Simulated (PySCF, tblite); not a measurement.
# C₇H₁₂O: Lewis adducts

What do calculations give for the Lewis adducts of C₇H₁₂O (`C[C@@H]1CCCC(=O)C1`)?

Programs: tblite 0.8.0 and PySCF 2.14.0, with routines of our own; each step states its level. All values are computed. Atoms count from 0.

### Step 1. The system as given

20 atoms, charge 0, multiplicity 1; geometry from: start built from the parent or by distance geometry.

### Step 2. Geometry optimisation with GFN2-xTB

The job: settings as JSON, then the geometry in Å.

```
{"job": {"kind": "relax", "xc": "GFN2-xTB", "basis": "xTB"}, "charge": 0, "multiplicity": 1}
C     -2.337000    -0.166600    -0.368800
C     -0.930500    -0.158000     0.140100
C     -0.228900     1.184200    -0.077400
C      1.184300     1.210500     0.428400
C      2.021600     0.088300    -0.168300
C      1.319900    -1.245300    -0.051500
O      1.939800    -2.248100     0.295400
C     -0.104800    -1.290900    -0.474300
H     -2.370900     0.007100    -1.445800
H     -2.854000    -1.120900    -0.157300
H     -2.948400     0.622000     0.114000
H     -0.964900    -0.345500     1.247300
H     -0.253100     1.427400    -1.136300
H     -0.808500     1.983600     0.408500
H      1.159800     1.082100     1.538800
H      1.644600     2.170300     0.271900
H      3.003500     0.047300     0.314100
H      2.184100     0.271600    -1.249300
H     -0.536600    -2.264100    -0.179500
H     -0.130200    -1.233500    -1.564400
```

Command:

```
$ OMP_NUM_THREADS=1 python redox_run.py task.json out
```

One launch serves the whole session: the jobs run in the order shown.

Log:

```text
step      E/eV     max force
  0    -685.21929    2.162
  1    -685.29341    2.321
  2    -685.32223    0.745
  3    -685.33054    0.271
  4    -685.33436    0.157
  5    -685.33820    0.187
  6    -685.33993    0.151
  7    -685.34157    0.090
  8    -685.34288    0.107
  9    -685.34390    0.101
 10    -685.34464    0.060
 11    -685.34532    0.057
 12    -685.34600    0.066
 13    -685.34670    0.064
 14    -685.34736    0.078
 15    -685.34800    0.087
 16    -685.34859    0.075
 17    -685.34903    0.047
 18    -685.34931    0.036
 19    -685.34951    0.035
 20    -685.34971    0.038
 21    -685.34993    0.037
 22    -685.35014    0.035
 23    -685.35033    0.034
 24    -685.35050    0.035
 25    -685.35069    0.033
 26    -685.35090    0.034
 27    -685.35114    0.035
 28    -685.35140    0.037
 29    -685.35165    0.032
 30    -685.35185    0.030
 31    -685.35200    0.023
 32    -685.35212    0.022
 33    -685.35222    0.021
 34    -685.35230    0.022
 35    -685.35236    0.018
 36    -685.35241    0.016
 37    -685.35247    0.017
 38    -685.35253    0.021
 39    -685.35259    0.020
 40    -685.35265    0.016
 41    -685.35270    0.016
 42    -685.35275    0.017
 43    -685.35280    0.017
 44    -685.35284    0.016
 45    -685.35288    0.016
 46    -685.35292    0.015
 47    -685.35297    0.017
 48    -685.35302    0.018
 49    -685.35307    0.017
 50    -685.35312    0.021
 51    -685.35318    0.019
 52    -685.35322    0.015
 53    -685.35325    0.010
 54    -685.35327    0.009
```

Step by step: (not every step is listed)

| step | energy from step 0 (eV) | largest force (eV/Å) |
| --- | --- | --- |
| 0 | 0.0000 | 2.1620 |
| 1 | -0.0741 | 2.3215 |
| 2 | -0.1029 | 0.7450 |
| 3 | -0.1113 | 0.2713 |
| 4 | -0.1151 | 0.1566 |
| 5 | -0.1189 | 0.1875 |
| 6 | -0.1206 | 0.1507 |
| 7 | -0.1223 | 0.0902 |
| 8 | -0.1236 | 0.1073 |
| 12 | -0.1267 | 0.0656 |
| 16 | -0.1293 | 0.0746 |
| 20 | -0.1304 | 0.0382 |
| 24 | -0.1312 | 0.0355 |
| 28 | -0.1321 | 0.0372 |
| 32 | -0.1328 | 0.0220 |
| 36 | -0.1331 | 0.0158 |
| 40 | -0.1334 | 0.0163 |
| 44 | -0.1336 | 0.0164 |
| 48 | -0.1337 | 0.0178 |
| 49 | -0.1338 | 0.0172 |
| 50 | -0.1338 | 0.0213 |
| 51 | -0.1339 | 0.0187 |
| 52 | -0.1339 | 0.0149 |
| 53 | -0.1340 | 0.0102 |
| 54 | -0.1340 | 0.0091 |

Close pairs (by a distance rule), those that changed most:

| bond | before (Å) | after (Å) | change (Å) |
| --- | --- | --- | --- |
| C0–C1 | 1.496 | 1.526 | +0.030 |
| C1–H11 | 1.123 | 1.096 | -0.028 |
| C3–H14 | 1.118 | 1.092 | -0.026 |
| C5–O6 | 1.229 | 1.205 | -0.024 |
| C5–C7 | 1.487 | 1.510 | +0.023 |
| C2–C3 | 1.501 | 1.524 | +0.023 |
| C0–H10 | 1.109 | 1.088 | -0.021 |
| C0–H9 | 1.106 | 1.087 | -0.018 |

The next job starts from the end point, and lists it.

### Step 3. Harmonic vibrations with GFN2-xTB

The job: settings as JSON, then the geometry in Å.

```
{"job": {"kind": "ir", "xc": "GFN2-xTB", "basis": "xTB"}, "charge": 0, "multiplicity": 1}
C     -2.349397    -0.170260    -0.357543
C     -0.916730    -0.161172     0.166804
C     -0.243108     1.186882    -0.084962
C      1.181658     1.188547     0.456912
C      2.012373     0.083007    -0.198759
C      1.334204    -1.254459    -0.014529
O      1.880224    -2.208654     0.478365
C     -0.097345    -1.277972    -0.494348
H     -2.363040     0.012273    -1.430161
H     -2.822090    -1.130529    -0.165690
H     -2.935808     0.605059     0.130104
H     -0.937941    -0.344369     1.247156
H     -0.227951     1.390843    -1.158534
H     -0.820083     1.978829     0.396914
H      1.161429     1.027519     1.537185
H      1.653729     2.155396     0.272023
H      3.015158     0.045317     0.229076
H      2.098901     0.279720    -1.270116
H     -0.534302    -2.253998    -0.276856
H     -0.100176    -1.130622    -1.577596
```

Log:

```text
mode    cm-1     km/mol
  1      83.0      2.74
  2     121.8      1.66
  3     218.3      0.01
  4     246.4      0.95
  5     296.2      0.33
  6     375.1      1.09
  7     387.3      0.45
  8     442.6      1.88
  9     490.5      3.81
 10     511.8     11.17
 11     654.9      5.36
 12     799.3      5.80
 13     866.3      1.02
 14     875.6      4.13
 15     890.0      5.43
 16     942.2      1.92
 17     959.8      5.01
 18     988.2      1.55
 19    1002.1      2.90
 20    1053.3      3.44
 21    1097.9      9.01
 22    1108.8     15.32
 23    1112.7      3.71
 24    1143.0     12.86
 25    1198.6     37.04
 26    1207.7     19.89
 27    1217.1     45.41
 28    1244.9      6.78
 29    1267.4      4.33
 30    1304.1      2.81
 31    1304.9      7.93
 32    1331.1     19.26
 33    1343.2      6.18
 34    1362.9      2.87
 35    1415.8      2.78
 36    1455.8      2.77
 37    1463.4      4.68
 38    1487.9      1.82
 39    1495.6      0.24
 40    1500.4      1.48
 41    1501.7      4.21
 42    1779.0    385.30
 43    2929.9     22.96
 44    2958.9      5.04
 45    2964.6     18.00
 46    2965.5      8.46
 47    2977.0     67.51
 48    2983.6     56.95
 49    2988.7     60.11
 50    2997.7     30.24
 51    3003.4     38.41
 52    3029.9     48.87
 53    3035.9     42.78
 54    3041.7     29.68
ZPE 463.107  H(298)-E 486.478  G(298)-E 379.031 kJ/mol  S 360.38 J/(mol K)
```

The strongest bands and the atoms that carry them (share of the mass-weighted mode):

| cm⁻¹ | km/mol | atoms |
| --- | --- | --- |
| 1217 | 45.4 | C5 22 %, H16 19 %, H13 13 %, H15 10 % |
| 1779 | 385.3 | C5 62 %, O6 36 % |
| 2977 | 67.5 | H15 49 %, H13 19 %, H17 12 % |
| 2984 | 57.0 | H13 38 %, H14 27 %, H12 24 % |
| 2989 | 60.1 | H14 33 %, H15 31 %, H13 26 % |
| 3003 | 38.4 | H16 89 % |
| 3030 | 48.9 | H8 85 % |
| 3036 | 42.8 | H10 61 %, H9 29 % |

### Step 4. Optimising the geometry at PBE0-D3(BJ)/ma-def2-SVP

The job, as its differences from that of step 3:

```diff
@@ -1,2 +1,2 @@
-{"job": {"kind": "ir", "xc": "GFN2-xTB", "basis": "xTB"}, "charge": 0, "multiplicity": 1}
+{"job": {"xc": "PBE0", "basis": "ma-def2-SVP", "d3": "d3bj", "grid": 1, "kind": "geom"}, "charge": 0, "multiplicity": 1}
 C     -2.349397    -0.170260    -0.357543
```

Log:

```text
step   0  E = -348.57064277  max force = 0.015652
step   1  E = -348.57253172  max force = 0.002648
step   2  E = -348.57256992  max force = 0.000187
step   3  E = -348.57257527  max force = 0.000468
step   4  E = -348.57257430  max force = 0.001310
step   5  E = -348.57257950  max force = 0.000972
step   6  E = -348.57258943  max force = 0.000192
optimisation converged
```

Wall time 2.1 min (1 thread of Intel Xeon Platinum 8488C, shared host); peak memory 0.9 GiB.

Step by step:

| step | energy from step 0 (eV) | largest force component (eV/Å) |
| --- | --- | --- |
| 0 | 0.0000 | 0.8049 |
| 1 | -0.0514 | 0.1362 |
| 2 | -0.0524 | 0.0096 |
| 3 | -0.0526 | 0.0241 |
| 4 | -0.0526 | 0.0674 |
| 5 | -0.0527 | 0.0500 |
| 6 | -0.0530 | 0.0099 |

Close pairs (by a distance rule), those that changed most:

| bond | before (Å) | after (Å) | change (Å) |
| --- | --- | --- | --- |
| C0–H8 | 1.088 | 1.103 | +0.015 |
| C7–H19 | 1.093 | 1.107 | +0.014 |
| C2–H12 | 1.093 | 1.107 | +0.014 |
| C0–H9 | 1.087 | 1.101 | +0.014 |
| C0–H10 | 1.088 | 1.101 | +0.014 |
| C4–H17 | 1.093 | 1.106 | +0.013 |
| C3–H14 | 1.092 | 1.104 | +0.012 |
| C1–H11 | 1.096 | 1.107 | +0.011 |

Where it ended (Å):

```xyz
20
charge 0, multiplicity 1
C    -2.3575   -0.1259   -0.4110
C    -0.9386   -0.1092    0.1376
C    -0.2097    1.1954   -0.1794
C     1.2049    1.2115    0.3854
C     2.0297    0.0230   -0.1132
C     1.3057   -1.2874    0.0972
O     1.8354   -2.2490    0.6055
C    -0.1300   -1.3087   -0.3752
H    -2.3560   -0.0193   -1.5085
H    -2.8714   -1.0689   -0.1685
H    -2.9560    0.6995    0.0047
H    -0.9959   -0.1979    1.2393
H    -0.1754    1.3303   -1.2771
H    -0.7852    2.0479    0.2178
H     1.1582    1.1812    1.4880
H     1.7149    2.1526    0.1256
H     3.0148   -0.0367    0.3703
H     2.1979    0.1270   -1.2013
H    -0.5833   -2.2657   -0.0783
H    -0.1128   -1.2771   -1.4816
```

| at the end point | value |
| --- | --- |
| point group (found at 0.08 Å tolerance) | C1 |
| rotational constants (GHz, main isotopes) | 3.105, 1.725, 1.205 |
| dipole moment (D) | 3.48 |

### Step 5. Relaxing the molecule with GFN2-xTB

This step treats HO−, `[OH-]`.

The job: settings as JSON, then the geometry in Å.

```
{"job": {"kind": "relax", "xc": "GFN2-xTB", "basis": "xTB"}, "charge": -1, "multiplicity": 1}
O      0.506400    -0.006100    -0.005300
H     -0.500900     0.008700    -0.023000
```

Log:

```text
step      E/eV     max force
  0    -127.37934    1.033
  1    -127.39472    0.033
  2    -127.39473    0.004
```

The steps of the relaxation:

| step | energy from step 0 (eV) | largest force (eV/Å) |
| --- | --- | --- |
| 0 | 0.0000 | 1.0333 |
| 1 | -0.0154 | 0.0330 |
| 2 | -0.0154 | 0.0040 |

The bond:

| bond | before (Å) | after (Å) | change (Å) |
| --- | --- | --- | --- |
| O0–H1 | 1.008 | 0.979 | -0.029 |

The end geometry stands in the next job.

### Step 6. Harmonic vibrations with GFN2-xTB

The job: settings as JSON, then the geometry in Å.

```
{"job": {"kind": "ir", "xc": "GFN2-xTB", "basis": "xTB"}, "charge": -1, "multiplicity": 1}
O      0.492069    -0.005908    -0.005534
H     -0.486556     0.008444    -0.022764
```

Log:

```text
mode    cm-1     km/mol
  1    3396.9    247.99
ZPE 20.318  H(298)-E 28.995  G(298)-E -22.457 kJ/mol  S 172.57 J/(mol K)
```

Which atoms move in the most intense modes:

| cm⁻¹ | km/mol | atoms |
| --- | --- | --- |
| 3397 | 248.0 | H1 94 % |

### Step 7. Geometry optimisation at PBE0-D3(BJ)/ma-def2-SVP

This step treats HO−, `[OH-]`.

The job: settings as JSON, then the geometry in Å.

```
{"job": {"xc": "PBE0", "basis": "ma-def2-SVP", "d3": "d3bj", "grid": 1, "kind": "geom"}, "charge": -1, "multiplicity": 1}
O      0.492069    -0.005908    -0.005534
H     -0.486556     0.008444    -0.022764
```

Log:

```text
step   0  E = -75.65555322  max force = 0.013210
step   1  E = -75.65573539  max force = 0.001255
step   2  E = -75.65573891  max force = 0.000104
optimisation converged
```

It took 0.3 s on 1 thread of Intel Xeon Platinum 8488C, shared host.

Relaxation path:

| step | energy from step 0 (eV) | largest force component (eV/Å) |
| --- | --- | --- |
| 0 | 0.0000 | 0.6793 |
| 1 | -0.0050 | 0.0645 |
| 2 | -0.0051 | 0.0053 |

The bond:

| bond | before (Å) | after (Å) | change (Å) |
| --- | --- | --- | --- |
| O0–H1 | 0.979 | 0.965 | -0.014 |

Final coordinates:

```xyz
2

O    -0.0802   -0.3013    0.3525
H     0.0857    0.3038   -0.3808
```

| at the end point | value |
| --- | --- |
| point group (found at 0.08 Å tolerance) | Cinfv |
| rotational constants (GHz, main isotopes) | 572.4, 572.4 |

### Step 8. Single point (C₇H₁₂O): wB97X-D3(BJ)/ma-def2-SVP

Geometry: PBE0-D3(BJ)/ma-def2-SVP.

The job: settings as JSON, then the geometry in Å.

```
{"job": {"kind": "sp", "xc": "wB97X", "basis": "ma-def2-SVP", "d3": "d3bj", "grid": 2}, "charge": 0, "multiplicity": 1}
C     -2.357507    -0.125928    -0.410968
C     -0.938603    -0.109180     0.137637
C     -0.209726     1.195425    -0.179383
C      1.204927     1.211533     0.385444
C      2.029663     0.023048    -0.113171
C      1.305681    -1.287426     0.097236
O      1.835411    -2.249045     0.605469
C     -0.129969    -1.308724    -0.375185
H     -2.356038    -0.019266    -1.508452
H     -2.871402    -1.068885    -0.168484
H     -2.956037     0.699522     0.004685
H     -0.995901    -0.197916     1.239282
H     -0.175416     1.330328    -1.277103
H     -0.785182     2.047869     0.217825
H      1.158169     1.181199     1.487984
H      1.714919     2.152610     0.125564
H      3.014760    -0.036650     0.370328
H      2.197870     0.126986    -1.201331
H     -0.583267    -2.265679    -0.078271
H     -0.112816    -1.277142    -1.481578
```

Log:

```text
coarse grid: 16128 points
cycle   1  E = -348.9503249028  dE =  1.408e+00  |g| = 7.814e-01  |ddm| = 5.546e+00
cycle   2  E = -348.8489167454  dE =  1.014e-01  |g| = 1.146e+00  |ddm| = 2.918e+00
cycle   3  E = -349.0885570572  dE = -2.396e-01  |g| = 4.875e-02  |ddm| = 1.848e+00
cycle   4  E = -349.0893408141  dE = -7.838e-04  |g| = 2.783e-02  |ddm| = 1.637e-01
cycle   5  E = -349.0895563547  dE = -2.155e-04  |g| = 6.636e-03  |ddm| = 7.534e-02
cycle   6  E = -349.0895741663  dE = -1.781e-05  |g| = 2.083e-03  |ddm| = 2.661e-02
cycle   7  E = -349.0895761256  dE = -1.959e-06  |g| = 7.981e-04  |ddm| = 1.124e-02
final grid: 154128 points
cycle   8  E = -349.1413130004  dE = -2.699e-05  |g| = 6.016e-03  |ddm| = 6.313e-02
cycle   9  E = -349.1413086482  dE =  4.352e-06  |g| = 7.988e-03  |ddm| = 1.828e-02
cycle  10  E = -349.1413202347  dE = -1.159e-05  |g| = 3.969e-04  |ddm| = 9.648e-03
cycle  11  E = -349.1413202700  dE = -3.525e-08  |g| = 1.792e-04  |ddm| = 1.324e-03
cycle  12  E = -349.1413202789  dE = -8.935e-09  |g| = 1.889e-05  |ddm| = 5.462e-04
converged SCF energy = -349.1413202789
```

Run time: 16 s. Hardware: 1 thread of Intel Xeon Platinum 8488C, shared host; peak memory 1 GiB.

### Step 9. Optimising the geometry with GFN2-xTB

This step treats C₇H₁₃O−, `C[C@@H]1CCC[C@H]([O-])C1`.

The job: settings as JSON, then the geometry in Å.

```
{"job": {"kind": "relax", "xc": "GFN2-xTB", "basis": "xTB"}, "charge": -1, "multiplicity": 1}
C     -2.341300    -0.132000    -0.416200
C     -0.949300    -0.100500     0.114600
C     -0.192300     1.187800    -0.176200
C      1.202400     1.226200     0.364800
C      2.026400     0.019200    -0.101800
C      1.294700    -1.289200     0.088500
O      1.835800    -2.243200     0.594500
C     -0.118500    -1.299700    -0.370200
H     -2.347000    -0.026100    -1.509700
H     -2.880800    -1.071600    -0.163200
H     -2.963000     0.695600    -0.002200
H     -1.004400    -0.204600     1.239200
H     -0.186600     1.332700    -1.260500
H     -0.777800     2.046000     0.208900
H      1.150700     1.198100     1.488500
H      1.708500     2.154500     0.146600
H      3.016000    -0.030500     0.373300
H      2.194300     0.115600    -1.204800
H     -0.585400    -2.259800    -0.069900
H     -0.103500    -1.274300    -1.472700
H      1.227200    -0.917300     1.142800
```

Log:

```text
step      E/eV     max force
  0    -700.10845   14.440
  1    -702.16064    5.723
  2    -702.73227    3.280
  3    -703.33593    1.356
  4    -703.40726    1.140
  5    -703.57117    0.665
  6    -703.60618    0.586
  7    -703.66466    0.528
  8    -703.68621    0.478
  9    -703.72129    0.414
 10    -703.74296    0.382
 11    -703.76047    0.387
 12    -703.77642    0.352
 13    -703.78656    0.232
 14    -703.79181    0.168
 15    -703.79536    0.152
 16    -703.79831    0.143
 17    -703.80143    0.109
 18    -703.80410    0.108
 19    -703.80584    0.090
 20    -703.80698    0.107
 21    -703.80804    0.080
 22    -703.80922    0.078
 23    -703.81052    0.077
 24    -703.81180    0.072
 25    -703.81300    0.075
 26    -703.81421    0.076
 27    -703.81540    0.067
 28    -703.81640    0.057
 29    -703.81716    0.051
 30    -703.81775    0.052
 31    -703.81828    0.055
 32    -703.81869    0.051
 33    -703.81897    0.041
 34    -703.81919    0.037
 35    -703.81940    0.035
 36    -703.81960    0.028
 37    -703.81977    0.026
 38    -703.81991    0.027
 39    -703.82009    0.034
 40    -703.82030    0.037
 41    -703.82049    0.030
 42    -703.82061    0.021
 43    -703.82070    0.024
 44    -703.82078    0.019
 45    -703.82084    0.021
 46    -703.82090    0.021
 47    -703.82095    0.021
 48    -703.82101    0.018
 49    -703.82108    0.019
 50    -703.82114    0.019
 51    -703.82118    0.020
 52    -703.82122    0.018
 53    -703.82126    0.014
 54    -703.82130    0.011
 55    -703.82132    0.010
 56    -703.82134    0.009
```

The steps of the relaxation: (not every step is listed)

| step | energy from step 0 (eV) | largest force (eV/Å) |
| --- | --- | --- |
| 0 | 0.0000 | 14.4402 |
| 1 | -2.0522 | 5.7235 |
| 2 | -2.6238 | 3.2804 |
| 3 | -3.2275 | 1.3565 |
| 4 | -3.2988 | 1.1402 |
| 5 | -3.4627 | 0.6650 |
| 6 | -3.4977 | 0.5856 |
| 7 | -3.5562 | 0.5279 |
| 8 | -3.5778 | 0.4779 |
| 12 | -3.6680 | 0.3524 |
| 16 | -3.6899 | 0.1426 |
| 20 | -3.6985 | 0.1067 |
| 24 | -3.7034 | 0.0724 |
| 28 | -3.7080 | 0.0573 |
| 32 | -3.7102 | 0.0509 |
| 36 | -3.7112 | 0.0276 |
| 40 | -3.7119 | 0.0372 |
| 44 | -3.7123 | 0.0192 |
| 48 | -3.7126 | 0.0179 |
| 51 | -3.7127 | 0.0203 |
| 52 | -3.7128 | 0.0182 |
| 53 | -3.7128 | 0.0137 |
| 54 | -3.7129 | 0.0110 |
| 55 | -3.7129 | 0.0105 |
| 56 | -3.7129 | 0.0088 |

Distances of close pairs at the start and the end, largest changes first:

| bond | before (Å) | after (Å) | change (Å) |
| --- | --- | --- | --- |
| C5–C7 | 1.486 | 1.584 | +0.098 |
| C5–O6 | 1.208 | 1.300 | +0.092 |
| C4–C5 | 1.511 | 1.581 | +0.070 |
| C0–C1 | 1.490 | 1.531 | +0.041 |
| C5–H20 | 1.120 | 1.160 | +0.040 |
| C1–H11 | 1.131 | 1.098 | -0.033 |
| C3–H14 | 1.125 | 1.095 | -0.030 |
| C2–C3 | 1.496 | 1.525 | +0.028 |

The next job starts from the end point, and lists it.

### Step 10. Vibrational analysis with GFN2-xTB

The job: settings as JSON, then the geometry in Å.

```
{"job": {"kind": "ir", "xc": "GFN2-xTB", "basis": "xTB"}, "charge": -1, "multiplicity": 1}
C     -2.351750    -0.101373    -0.428322
C     -0.937746    -0.074656     0.158137
C     -0.219644     1.214932    -0.235382
C      1.177738     1.254270     0.372976
C      1.996060     0.049866    -0.067668
C      1.332898    -1.327912     0.333017
O      2.023884    -2.376531    -0.003515
C     -0.123898    -1.282710    -0.286236
H     -2.307791    -0.056994    -1.515904
H     -2.864349    -1.019421    -0.145284
H     -2.941755     0.746966    -0.075128
H     -1.019441    -0.100479     1.252967
H     -0.140684     1.262632    -1.325896
H     -0.801158     2.086394     0.095321
H      1.090927     1.247614     1.464585
H      1.677269     2.191470     0.087250
H      2.991680     0.084763     0.382538
H      2.123949     0.054898    -1.153702
H     -0.633005    -2.205883     0.004289
H     -0.021092    -1.290156    -1.374798
H      1.154380    -1.230961     1.475061
```

Log:

```text
mode    cm-1     km/mol
  1     140.7      0.08
  2     149.7      7.64
  3     214.7      0.15
  4     254.5      4.12
  5     285.9      1.73
  6     359.9      4.11
  7     392.6      2.82
  8     413.9      3.31
  9     450.8      1.42
 10     507.1      3.53
 11     549.5      0.59
 12     765.4     29.80
 13     816.0     16.51
 14     866.3      3.27
 15     897.1     13.70
 16     911.0     45.16
 17     946.9      2.90
 18     965.3     25.58
 19     985.6      3.31
 20    1001.7      7.20
 21    1053.7      1.32
 22    1086.3     16.94
 23    1111.7     16.08
 24    1128.7     34.28
 25    1158.3      9.02
 26    1202.8      9.77
 27    1219.1     61.23
 28    1235.9    270.07
 29    1250.9      2.90
 30    1260.8     79.37
 31    1297.9     55.02
 32    1303.2     38.57
 33    1309.2      9.05
 34    1335.0      9.73
 35    1347.1      6.12
 36    1364.5      0.66
 37    1381.2    122.61
 38    1400.0      1.35
 39    1491.1      3.10
 40    1495.3      2.82
 41    1500.4      1.76
 42    1510.4      0.45
 43    1511.9      0.47
 44    1513.3      0.57
 45    2120.6    515.91
 46    2853.4    153.99
 47    2880.4    135.20
 48    2894.5     67.13
 49    2932.8     24.80
 50    2937.4     52.84
 51    2940.1     20.62
 52    2949.4    263.63
 53    2957.6    105.28
 54    2961.2     99.07
 55    2966.1    151.11
 56    3005.7     92.01
 57    3014.8     57.01
ZPE 483.036  H(298)-E 506.577  G(298)-E 399.118 kJ/mol  S 360.42 J/(mol K)
```

The strongest bands and the atoms that carry them (share of the mass-weighted mode):

| cm⁻¹ | km/mol | atoms |
| --- | --- | --- |
| 1236 | 270.1 | C5 34 %, O6 27 %, H18 11 % |
| 1381 | 122.6 | H20 79 % |
| 2121 | 515.9 | H20 95 % |
| 2853 | 154.0 | H15 89 % |
| 2880 | 135.2 | H13 82 % |
| 2949 | 263.6 | H12 38 %, H18 16 %, H14 13 %, H17 12 % |
| 2958 | 105.3 | H19 39 %, H18 36 %, H16 12 % |
| 2966 | 151.1 | H10 87 % |

(Continued in part 2 of 4.)
